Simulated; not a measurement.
Intended: C2H6O, charge -1, doublet, at the geometry of the source list (a state made from the parent by changing its charge; the spin is typed, not shown lowest) (a gas-phase anion, which may not be bound at this level), HF/def2-SVP.

The input:
Input:
```yaml
crystal:
  periodic: [false, false, false]
  atoms:
    - {symbol: C, position_ang: [-1.64273892, 0.42858989, 0.38663797]}
    - {symbol: C, position_ang: [0.73869394, -0.67047483, -0.80729100]}
    - {symbol: O, position_ang: [2.93946899, 0.67746682, -0.14834350]}
    - {symbol: H, position_ang: [-3.29171394, -0.61340510, -0.25227844]}
    - {symbol: H, position_ang: [-1.85212057, 2.40127499, -0.14494199]}
    - {symbol: H, position_ang: [-1.54296138, 0.30632460, 2.43888054]}
    - {symbol: H, position_ang: [0.93276882, -2.67169479, -0.27514412]}
    - {symbol: H, position_ang: [0.63097955, -0.55123311, -2.86501378]}
    - {symbol: H, position_ang: [3.08743454, 0.69296257, 1.66730536]}
basis:
  gaussian:
    orbitals: def2-SVP
hamiltonian:
  xc: hf
total_charge: -1
magnetization: {spin_polarized: true, initial_magnetization: 1}
```

The log (banner, timings and long lists left out):

```
Functional definition: HF
727 factors; integrals over basis functions are off by at most 9.0e-4 eV
mean field evaluation 1: about -4144.8882 eV, gradient 3.3e1 eV
mean field evaluation 2: about -4144.9722 eV, gradient 3.3e1 eV
mean field evaluation 4: about -4154.4071 eV, gradient 1.5e1 eV
mean field evaluation 8: about -4156.8834 eV, gradient 5.0e0 eV
mean field evaluation 16: about -4165.5204 eV, gradient 2.0e0 eV
mean field evaluation 32: about -4165.8232 eV, gradient 3.8e-3 eV
mean field evaluation 64: about -4163.4530 eV, gradient 8.5e-3 eV
mean field evaluation 96: about -4161.7419 eV, gradient 1.4e1 eV
mean field evaluation 128: about -4165.5112 eV, gradient 7.6e-1 eV
mean field evaluation 160: about -4165.1693 eV, gradient 4.2e-1 eV
mean field evaluation 192: about -4165.7994 eV, gradient 3.6e-1 eV
mean field evaluation 224: about -4164.9428 eV, gradient 1.3e0 eV
mean field evaluation 256: about -4150.3248 eV, gradient 2.4e1 eV
mean field evaluation 288: about -4158.0818 eV, gradient 4.1e0 eV
mean field evaluation 320: about -4154.2340 eV, gradient 1.3e1 eV
mean field evaluation 352: about -4159.3400 eV, gradient 3.8e0 eV
mean field evaluation 384: about -4162.5002 eV, gradient 2.3e0 eV
mean field evaluation 416: about -4144.8935 eV, gradient 3.3e1 eV
mean field evaluation 448: about -4165.0669 eV, gradient 7.6e-1 eV
mean field evaluation 480: about -4165.2415 eV, gradient 5.7e-3 eV
mean field evaluation 512: about -4163.6610 eV, gradient 1.8e-1 eV
mean field -4165.82324019 eV, -153.0911803805 hartree, gradient 7.3e-6 eV, S^2 5.331015; 8 other end points of the search recorded, 0 dependent functions left out
reference -4165.82324019 eV, -153.0911803805 hartree; 14, 13 occupied and 58, 59 virtual orbitals, 727 factors
Total energy: -4165.82324019 eV, -153.0911803805 hartree
```

Q: Find the mistake and give the fix.

A: Coordinates in bohr were typed under position_ang. The run ends without an error, but with the wrong result: -153.09118 Eh against -153.80138 Eh for the correct input (445.7 kcal/mol). Signs: <S^2> 5.33 in place of 0.75. Mend: convert them to ångström.
Input:
```diff
   atoms:
-    - {symbol: C, position_ang: [-1.64273892, 0.42858989, 0.38663797]}
-    - {symbol: C, position_ang: [0.73869394, -0.67047483, -0.80729100]}
-    - {symbol: O, position_ang: [2.93946899, 0.67746682, -0.14834350]}
-    - {symbol: H, position_ang: [-3.29171394, -0.61340510, -0.25227844]}
-    - {symbol: H, position_ang: [-1.85212057, 2.40127499, -0.14494199]}
-    - {symbol: H, position_ang: [-1.54296138, 0.30632460, 2.43888054]}
-    - {symbol: H, position_ang: [0.93276882, -2.67169479, -0.27514412]}
-    - {symbol: H, position_ang: [0.63097955, -0.55123311, -2.86501378]}
-    - {symbol: H, position_ang: [3.08743454, 0.69296257, 1.66730536]}
+    - {symbol: C, position_ang: [-0.86930000, 0.22680000, 0.20460000]}
+    - {symbol: C, position_ang: [0.39090000, -0.35480000, -0.42720000]}
+    - {symbol: O, position_ang: [1.55550000, 0.35850000, -0.07850000]}
+    - {symbol: H, position_ang: [-1.74190000, -0.32460000, -0.13350000]}
+    - {symbol: H, position_ang: [-0.98010000, 1.27070000, -0.07670000]}
+    - {symbol: H, position_ang: [-0.81650000, 0.16210000, 1.29060000]}
+    - {symbol: H, position_ang: [0.49360000, -1.41380000, -0.14560000]}
+    - {symbol: H, position_ang: [0.33390000, -0.29170000, -1.51610000]}
+    - {symbol: H, position_ang: [1.63380000, 0.36670000, 0.88230000]}
 basis:
```
